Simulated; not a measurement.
We consider fcc Cu, described by PBE (plane waves, PAW).

A relaxed, unreconstructed slab of the (210) face has 20 atoms, two equal faces of 14.724 Å² each and an energy of -132500.5377 eV. A bulk cell of 10 atoms with the same orientation and in-plane k mesh has -66251.7691 eV. Energies are extrapolated to zero smearing.

Settings: plane-wave cutoff 500 eV, 16×16×1 k mesh (along the axes of the cell as run), Fermi–Dirac smearing 0.1 eV, scalar-relativistic PAW data made under PBE.

Worked out: γ = (E_slab − N E_bulk per atom)/2A = [-132500.5377 − 20 × (-66251.7691/10)]/(2 × 14.724) = 0.1019 eV/Å². With 16.022 J/m² per eV/Å² this is 1.63 J/m², or 1.50 eV per surface cell and face.

The program is an electronic-structure code.
